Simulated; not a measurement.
Born–Oppenheimer molecular dynamics of H5N2 (7 atoms, charge 0, multiplicity 2). It starts at the highest image of a converged band. Of that band: The profile has 3 maxima (images 2, 5, 8) with wells between them (images 4, 6): this band takes more than one step, which may be the mechanism or a detour left from its start path. A vibrational analysis at the climbing image gives one clearly imaginary mode, 1228i cm⁻¹: a first-order saddle point.

Level of theory: UKS BLYP-D4/def2-SVP.

```yaml
ensemble: NVE (velocity Verlet)
time_step: 0.5 fs
steps_asked: 200
starting_velocities_drawn_for: 100 K
seed: 7644
```

Frames 1 fs apart, positions in Å, forces in eV/Å.

Velocities at 15.0 fs (Å/ps):

```
H 22.24 -17.74 11.74
N 0.20 1.97 -4.80
N -1.92 0.92 5.12
H 2.59 -1.75 -3.76
H -9.68 -7.06 -3.99
H 2.32 -4.26 -7.22
H 6.40 -9.41 -1.33
```

```xyz
7
Properties=species:S:1:pos:R:3:forces:R:3 time_fs=15.0 energy_less_start_eV=-0.047 T=173
H 0.616 -0.395 0.248 -0.44 0.36 0.71
N 0.437 0.037 -1.216 0.12 -0.20 -0.44
N 0.107 -0.330 1.235 0.36 -0.55 -0.17
H 0.270 1.054 -1.353 -0.06 0.07 0.11
H -0.474 -0.384 -1.495 -0.01 0.07 -0.04
H -0.826 -0.766 1.157 0.08 0.19 0.00
H -0.012 0.645 1.540 -0.06 0.06 -0.18
7
Properties=species:S:1:pos:R:3:forces:R:3 time_fs=16.0 energy_less_start_eV=-0.035 T=154
H 0.636 -0.411 0.264 -0.59 0.42 0.86
N 0.437 0.039 -1.221 -0.16 -0.55 -0.47
N 0.106 -0.329 1.240 0.59 -1.06 -0.50
H 0.272 1.053 -1.356 -0.11 0.20 0.08
H -0.484 -0.390 -1.499 0.34 0.27 0.07
H -0.823 -0.769 1.150 0.05 0.21 0.01
H -0.006 0.637 1.538 -0.13 0.51 -0.06
7
Properties=species:S:1:pos:R:3:forces:R:3 time_fs=17.0 energy_less_start_eV=-0.031 T=149
H 0.650 -0.423 0.287 -0.62 0.43 0.86
N 0.437 0.041 -1.226 -0.31 -0.72 -0.49
N 0.104 -0.329 1.245 0.72 -1.31 -0.58
H 0.274 1.054 -1.358 -0.15 0.26 0.06
H -0.490 -0.394 -1.503 0.54 0.40 0.13
H -0.820 -0.771 1.143 -0.01 0.19 0.01
H -0.001 0.633 1.535 -0.16 0.75 0.01
7
Properties=species:S:1:pos:R:3:forces:R:3 time_fs=18.0 energy_less_start_eV=-0.049 T=177
H 0.659 -0.431 0.319 -0.50 0.38 0.67
N 0.437 0.042 -1.232 -0.30 -0.67 -0.48
N 0.103 -0.330 1.249 0.70 -1.15 -0.35
H 0.273 1.057 -1.360 -0.17 0.20 0.05
H -0.491 -0.395 -1.505 0.54 0.42 0.12
H -0.817 -0.770 1.136 -0.10 0.16 0.01
H 0.002 0.636 1.532 -0.16 0.66 -0.01
7
Properties=species:S:1:pos:R:3:forces:R:3 time_fs=19.0 energy_less_start_eV=-0.075 T=216
H 0.663 -0.435 0.356 -0.20 0.26 0.21
N 0.437 0.042 -1.238 -0.12 -0.41 -0.43
N 0.103 -0.332 1.253 0.45 -0.65 0.23
H 0.271 1.062 -1.362 -0.16 0.06 0.04
H -0.487 -0.391 -1.506 0.33 0.34 0.06
H -0.815 -0.768 1.129 -0.17 0.13 -0.01
H 0.004 0.645 1.530 -0.13 0.28 -0.11
7
Properties=species:S:1:pos:R:3:forces:R:3 time_fs=20.0 energy_less_start_eV=-0.081 T=225
H 0.665 -0.437 0.396 0.27 0.10 -0.47
N 0.436 0.043 -1.244 0.19 -0.04 -0.34
N 0.103 -0.334 1.257 -0.01 -0.03 1.04
H 0.268 1.067 -1.363 -0.13 -0.11 0.05
H -0.480 -0.384 -1.506 -0.02 0.17 -0.04
H -0.815 -0.765 1.122 -0.20 0.11 -0.02
H 0.004 0.657 1.526 -0.10 -0.19 -0.22
7
Properties=species:S:1:pos:R:3:forces:R:3 time_fs=21.0 energy_less_start_eV=-0.061 T=195
H 0.669 -0.438 0.431 0.73 -0.05 -1.14
N 0.436 0.043 -1.250 0.52 0.31 -0.23
N 0.103 -0.336 1.262 -0.52 0.46 1.77
H 0.263 1.072 -1.363 -0.09 -0.24 0.05
H -0.473 -0.376 -1.507 -0.40 -0.03 -0.15
H -0.816 -0.760 1.115 -0.17 0.10 -0.04
H 0.004 0.667 1.520 -0.07 -0.55 -0.28
7
Properties=species:S:1:pos:R:3:forces:R:3 time_fs=22.0 energy_less_start_eV=-0.050 T=179
H 0.681 -0.439 0.456 0.90 -0.15 -1.40
N 0.436 0.043 -1.257 0.73 0.51 -0.13
N 0.102 -0.338 1.268 -0.78 0.66 2.01
H 0.258 1.074 -1.363 -0.05 -0.29 0.06
H -0.469 -0.367 -1.509 -0.65 -0.18 -0.21
H -0.819 -0.755 1.107 -0.09 0.11 -0.06
H 0.003 0.672 1.512 -0.07 -0.66 -0.27
7
Properties=species:S:1:pos:R:3:forces:R:3 time_fs=23.0 energy_less_start_eV=-0.073 T=213
H 0.701 -0.442 0.468 0.60 -0.15 -1.07
N 0.437 0.044 -1.264 0.70 0.48 -0.09
N 0.101 -0.339 1.276 -0.58 0.51 1.58
H 0.252 1.073 -1.363 -0.02 -0.23 0.06
H -0.472 -0.361 -1.513 -0.64 -0.22 -0.20
H -0.823 -0.749 1.099 0.01 0.11 -0.09
H 0.001 0.671 1.500 -0.08 -0.50 -0.19
7
Properties=species:S:1:pos:R:3:forces:R:3 time_fs=24.0 energy_less_start_eV=-0.102 T=257
H 0.726 -0.446 0.469 -0.01 -0.09 -0.39
N 0.438 0.045 -1.270 0.43 0.26 -0.11
N 0.100 -0.340 1.285 -0.05 0.10 0.76
H 0.245 1.071 -1.362 0.00 -0.09 0.06
H -0.481 -0.356 -1.519 -0.37 -0.15 -0.11
H -0.827 -0.741 1.090 0.10 0.10 -0.11
H -0.002 0.665 1.488 -0.10 -0.13 -0.09
7
Properties=species:S:1:pos:R:3:forces:R:3 time_fs=25.0 energy_less_start_eV=-0.103 T=259
H 0.751 -0.450 0.467 -0.62 -0.01 0.27
N 0.439 0.046 -1.277 0.05 -0.06 -0.17
N 0.099 -0.341 1.294 0.51 -0.37 -0.04
H 0.239 1.067 -1.360 0.01 0.08 0.06
H -0.494 -0.353 -1.526 0.03 -0.03 0.00
H -0.830 -0.733 1.080 0.16 0.07 -0.13
H -0.005 0.658 1.474 -0.13 0.31 0.01
7
Properties=species:S:1:pos:R:3:forces:R:3 time_fs=26.0 energy_less_start_eV=-0.081 T=226
H 0.771 -0.455 0.467 -1.04 0.05 0.70
N 0.441 0.048 -1.284 -0.31 -0.33 -0.22
N 0.098 -0.343 1.303 0.89 -0.68 -0.58
H 0.233 1.064 -1.358 0.01 0.23 0.06
H -0.506 -0.351 -1.534 0.39 0.09 0.10
H -0.831 -0.724 1.069 0.19 0.03 -0.14
H -0.010 0.654 1.460 -0.13 0.62 0.08
```

Of the whole run (100 fs, mean temperature of the second half 103 K): The conserved energy stayed within 0.1 meV per atom of its start (net change 0.035 meV per atom), so the integration is sound. A run of 0.1 ps of so small a system gives no equilibrium averages.

Run time: 5.1 min on 1 CPU thread of a shared host.
